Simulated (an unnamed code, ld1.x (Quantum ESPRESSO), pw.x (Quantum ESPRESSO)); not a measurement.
From atom to crystal: PAW potential for Ra

```
Element                 : radium (Ra)
Generator               : ld1.x (Quantum ESPRESSO) 7.5
Type                    : PAW
Functional              : PBE
Relativity              : scalar-relativistic
Frozen core             : [Xe] 4f14 5d10
Valence charge          : 10
Reference configuration : 6s2 6p6 6d0 7s2 7p0
Partial waves           : 6s (bound): rcut 2.75, rcutus 3.20 bohr; 7s (bound): rcut 2.75, rcutus 3.20 bohr; 6p (bound): rcut 2.70, rcutus 3.20 bohr; 7p (bound, empty): rcut 2.70, rcutus 3.20 bohr; 6d (bound, empty): rcut 3.55, rcutus 4.65 bohr; 6d channel at 0.4 Ry: rcut 3.55, rcutus 4.65 bohr
Local potential         : all-electron potential smoothed inside 4.65 bohr (lloc = -2)
Core correction         : Bessel-smoothed model core, default radius (core density twice the valence density)
Augmentation charge     : PSQ, inside the norm-conserving radii
```

Crystal test: fcc Ra in pw.x 7.5, no spin, 9³ k-points, Fermi–Dirac smearing 0.01 Ry, cutoffs 40/320 Ry. The reference is all-electron LAPW (unnamed code) with the same functional, mesh and smearing; V0 and B0 come from Birch–Murnaghan fits to the pressures at five volumes. Errors are pseudo minus all-electron; Δ is the rms difference of the E(V) curves that follow from these fits, minima aligned, over ±6 % about the mean V0. Mesh and smearing are coarse, so the numbers serve the comparison and aren't converged zero-temperature values; the lattice is a test structure that the element need not adopt.

The all-electron pressure does not pass through zero within these volumes, so pressures are compared.

Question: How far does the potential miss the all-electron equation of state?

Answer: mean pressure error (GPa): +1.15. The largest radius (4.65 bohr) exceeds half the bond length (4.33 bohr), so the spheres overlap, which is one possible source of error among others. This is a poor potential for the solid. Atomic configuration tests: test run stopped at test 1 of 7 (negative rho).

```tsv
V (Å³/atom)	P all-electron (GPa)	P pseudo (GPa)
64.820	0.85	2.14
66.526	0.60	1.82
68.232	0.38	1.53
69.938	0.19	1.27
71.644	0.01	1.03
```

Question: At the middle volume, how do free energy and pressure move when the wave cutoff is lowered (ecutrho held at 320 Ry)?

Answer:

| cutoff (Ry) | shift of F (meV/atom) | shift of P (GPa) |
| --- | --- | --- |
| 18 | +60.1 | -0.53 |
| 24 | +9.2 | -0.16 |
| 32 | +0.3 | -0.00 |

The run at the middle volume (35 k-points, 34 iterations) took about 57 s on one core of a shared host (Neoverse-V2, 32 threads, 247 GiB, load 20).
